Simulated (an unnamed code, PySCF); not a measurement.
Breaking the Li1–H2 bond in LiH (multiplicity 1 held). Energies count from the point at 1.591 Å.


Restricted levels (R-, RO-) in cc, def2 and unpolarised 6-31G sets keep to the state of the molecule at rest. U- levels take the lowest unrestricted solution at each point, which mixes spins at long bonds. Levels need not reach the same state.

Rows in 6-31G* carry no dispersion term and start afresh at each structure (6-31G* with six Cartesian d functions). MP2/6-31G* freezes PySCF's default core, which is smaller on s-block atoms.

Run with the unnamed code (Gaussian basis) for Hartree–Fock, density functionals and correlated methods; PySCF for 6-31G* rows.

Q: One of these levels gives 1.387 eV for the energy at R = 6.363 Å. Name it.
A. R-MP2/6-31G*
B. U-r2SCAN/cc-pVTZ
C. R-B3LYP/cc-pVTZ
D. U-HF/6-31G*

A: D, U-HF/6-31G*. The others give 2.383 (U-r2SCAN/cc-pVTZ), 3.511 (R-B3LYP/cc-pVTZ), 2.832 (R-MP2/6-31G*)

Doubts at one or more of the structures used: a spin-contaminated determinant (U-HF/6-31G*, U-r2SCAN/cc-pVTZ); a restricted determinant that unrestricted orbitals would lower (R-B3LYP/cc-pVTZ, R-MP2/6-31G*).

The unnamed code is a program for electronic structure.
